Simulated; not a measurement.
**What each rung costs, and what it gives**

Saddle point of CH4FNO2, closed shell (CH₃NO₂ ([NH2][C]([O])[OH]) + HF → CH₃NO₂ ([NH][C]([OH])[OH]) + HF; bonds formed: H1–F7, O5–H6; bonds broken: H1–N2, H6–F7), PBE0-D4/def2-TZVP structure:

```
9
angstrom
H 0.2159 -1.1650 0.9488
N 0.3355 -0.9277 -0.2741
C -0.0235 0.2963 -0.4389
O -0.0198 0.8820 -1.6228
O -0.4113 1.0235 0.5615
H -0.3456 0.3967 1.3898
F -0.0541 -0.8554 2.0356
H 0.6268 -1.4423 -1.0888
H -0.3238 1.7919 -1.5113
```

Barriers are electronic and count from the start structure reached by relaxing down the imaginary mode.

Basis: as named in each row; cores frozen in the correlated methods. B3LYP uses VWN-RPA correlation. Extrapolation: Hartree–Fock as exp(−7.88 √X), correlation as X^−2.97.

Times are rough, for one single point on 4 threads of a shared host (Arm Neoverse V1).

The estimate by CCSD(T) at an estimated basis limit (MP2 extrapolated from triple and quadruple zeta, plus CCSD(T) − MP2 in triple zeta) is 0.799 eV.

```
      method       basis  time (s)  barrier (eV)  method less estimate
          HF      STO-3G   under 1         0.818                 0.019
      PBE-D4      STO-3G   under 1        -0.630                -1.429
       SPW92    def2-SVP   under 1         0.258                -0.541
    B3LYP-D4       6-31G   under 1         0.717                -0.082
      PBE-D4    def2-SVP   under 1         0.520                -0.279
     PBE0-D4    def2-SVP   under 1         0.652                -0.147
       SPW92  def2-TZVPP   under 1         0.344                -0.456
      PBE-D4  def2-TZVPP         1         0.601                -0.198
     BLYP-D4  def2-TZVPP         1         0.696                -0.103
    BHLYP-D4  def2-TZVPP         2         0.880                 0.081
     PBE0-D4  def2-TZVPP         2         0.703                -0.096
    B3LYP-D4  def2-TZVPP         2         0.762                -0.037
CAM-B3LYP-D4  def2-TZVPP         2         0.744                -0.055
     wB97M-V    def2-SVP         3         0.704                -0.095
   r2SCAN-D4  def2-TZVPP         3         0.661                -0.138
  r2SCAN0-D4  def2-TZVPP         3         0.737                -0.062
     CCSD(T)    def2-SVP         3         0.852                 0.053
    PBE-QIDH  def2-TZVPP         3         0.774                -0.026
  RPA on PBE  def2-TZVPP         3         0.770                -0.029
      B2PLYP  def2-TZVPP         4         0.791                -0.008
     wB97X-V  def2-TZVPP         5         0.778                -0.021
      B97M-V  def2-TZVPP         6         0.813                 0.013
     wB97M-V  def2-TZVPP         6         0.774                -0.025
         MP2  def2-QZVPP        13         0.788                -0.011
     CCSD(T)  def2-TZVPP        89         0.796                -0.003
```

All methods are single points on the PBE0-D4 structures; a negative value means that the method puts the saddle structure below the start.

The T1 diagnostic stays at or below 0.014.

Labels in which every atom is bracketed show which atoms are joined, not bond orders.
